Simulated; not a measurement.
C4H8O2 can be A, `C=COCCO`, or B, `C1COCCO1`.

Isolated molecules relaxed with PBE0-D4/def2-TZVP; ΔE leaves out vibrations. CCSD(T)/CBS is the MP2 limit (def2-TZVPP, def2-QZVPP) plus CCSD(T) − MP2 in def2-TZVPP, frozen cores. Functionals use def2-TZVPP. B3LYP here is the variant with VWN-RPA as its local correlation; programs differ in this. Each species was taken in one conformer, which may not be the lowest.

A:

```xyz
14

C     2.147    0.824   -0.605
C     0.919    1.014   -1.076
O    -0.240    0.542   -0.579
C    -0.162   -0.276    0.573
C    -1.566   -0.717    0.895
O    -2.125   -1.501   -0.129
H     2.366    0.236    0.276
H     2.977    1.279   -1.126
H     0.732    1.611   -1.962
H     0.475   -1.144    0.365
H     0.271    0.289    1.408
H    -2.183    0.167    1.104
H    -1.548   -1.334    1.797
H    -2.064   -0.990   -0.942
```

B:

Z-matrix (Å, degrees):
```
C
O 1 1.411
C 1 1.512 2 110.8
H 1 1.092 2 107.1 3 -121.0
H 1 1.101 2 109.9 3 121.1
C 2 1.411 1 110.4 3 -56.9
O 3 1.411 1 110.8 2 57.1
H 3 1.101 1 109.5 2 -64.3
H 3 1.092 1 110.9 2 175.8
C 6 1.512 2 110.8 1 56.9
H 6 1.092 2 107.1 1 177.9
H 6 1.101 2 109.9 1 -64.2
H 10 1.101 6 109.5 2 64.2
H 10 1.092 6 110.9 2 -175.8
```

Problem. Which isomer does CCSD(T)/CBS put lower? Give the gap. (Best estimate.)

Solution. The program gave: B, by 28.0 kJ/mol.

Problem. Give E(B) − E(A) in kJ/mol with CCSD/def2-TZVPP, B3LYP-D4, MP2/def2-TZVPP, PBE0-D4, B3LYP, B2PLYP, HF/def2-TZVPP. (Best estimate.)

Solution. Computed: CCSD/def2-TZVPP -32.1, B3LYP-D4 -21.3, MP2/def2-TZVPP -31.4, PBE0-D4 -38.2, B3LYP -15.9, B2PLYP -21.7, HF/def2-TZVPP -25.7. None reverses the order clearly.

Largest T1 diagnostic: 0.012.

The D4 term adds −5.4 kJ/mol with B3LYP and −2.6 kJ/mol with PBE0; it sums over pairs of atoms, weighted by their polarisabilities, and B3LYP, whose exchange is more repulsive, gets the larger term. From PBE to PBE0 (25 % exact exchange), in def2-TZVPP and without D4, E(B) − E(A) moves by −11.2 kJ/mol.

Wall-clock times of runs on species here (14 atoms): PBE0-D4/def2-TZVPP single point (2 runs), 1.8 to 6.5 s each; B3LYP-D4/def2-TZVPP single point (2 runs), 2.5 to 8.5 s each; CCSD(T)/def2-TZVPP single point (2 runs), 4.2 to 11 s each; MP2/def2-QZVPP single point (2 runs), 3.6 to 14 s each; PBE0-D4/def2-TZVP relaxation (2 runs), 9 to 11 s each. They ran on one NVIDIA H100 GPU, with 2 threads of AMD EPYC 7R13. The hosts and some GPUs were shared with other jobs. The program was a development build.
